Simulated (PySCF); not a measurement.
PySCF input:

```python
from pyscf import gto, scf, dft

mol = gto.M(
    atom='''
    Si    0.00024619   -0.01101351    1.17211551
    Si   -0.00024619    0.01101351   -1.17211551
    H    -0.00038068    1.37523852    1.69966304
    H    -1.20404743   -0.71202958    1.68030332
    H     1.20549084   -0.71075196    1.67980924
    H     0.00038068   -1.37523852   -1.69966304
    H    -1.20549084    0.71075196   -1.67980924
    H     1.20404743    0.71202958   -1.68030332
    ''',
    basis='def2-tzvpd',
    charge=0,
    spin=2,
    verbose=4,
)

mf = dft.UKS(mol, xc='m062x').density_fit(auxbasis='def2-universal-jkfit')
mf.grids.level = 4
mf.conv_tol = 1e-9
mf.max_cycle = 100
mf.max_memory = 1500
mf.kernel()
if not mf.converged:
    mf = mf.newton()
    mf.kernel(mf.make_rdm1())
for _ in range(2):
    mo, _, stable, _ = mf.stability(return_status=True)
    if stable:
        break
    mf.kernel(mf.make_rdm1(mo, mf.mo_occ))
mf.analyze()
```

### Question
Predict the final energy.

### Answer
-582.29197 Eh (M06-2X/def2-TZVPD).

This state (charge 0, triplet) is run at the relaxed geometry of the species with charge 0 and multiplicity 1, and is a spin state other than that species' own.
